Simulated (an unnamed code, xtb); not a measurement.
One start relaxed at several levels (xtb for GFN2-xTB, else the unnamed code in def2-TZVP; correlated levels with the program's default frozen cores; the unnamed code runs unrestricted): [hydrogen isocyanide]+ (intended: bonds C1–N2, N2–H3), all coordinates scaled by 1.25.

```xyz
3

C     -0.2937     1.0415    -0.8579
N      0.0142    -0.0504     0.0415
H      0.2795    -0.9912     0.8164
```
Charge +1, spin multiplicity 2.

Bonds are judged by distance (1.2 times the sum of covalent radii, 1.32 for bridging hydrogen, 1.5 where pieces are held stiffly; atoms across a flat four-ring of two O, N, S or halogen bridges, and doubly bridged s-block atoms, are not joined).

The multiplicity alone is fixed; the levels may sit in different spatial states.

| level | first stationary point | lowering from it (kcal/mol) | final structure | point group | C–N bonds (Å) | N–H bonds (Å) | lowest mode (cm⁻¹) | rough cost (core-s, shared machine) |
|---|---|---|---|---|---|---|---|---|
| GFN2-xTB | minimum | 0.0 | same bonds | C∞v | 1.130 | 1.041 | 585 | - |
| HF | minimum | 0.0 | same bonds | C∞v | 1.124 | 1.007 | 704 | 20 |
| MP2 | minimum | 0.0 | same bonds | C∞v | 1.110 | 1.018 | 782 | 50 |
| CCSD(T) | minimum | 0.0 | same bonds | C∞v | 1.140 | 1.022 | 605 | 400 |

GFN2-xTB: Another start of this set ends 3.70 kcal/mol lower at this level (bonds 1 C–H, 1 C–N; C∞v).
GFN2-xTB: This xTB method has no spin polarisation; the multiplicity only sets the occupations.
HF: <S²> is 1.00 against 0.75 for a pure state.
MP2: <S²> of the reference determinant is 0.97 against 0.75 for a pure state.
CCSD(T): <S²> of the reference determinant is 1.06 against 0.75 for a pure state, so the energy is that of a mixture of spin states.
CCSD(T): The T1 diagnostic is 0.056, a warning sign for a single-reference method.
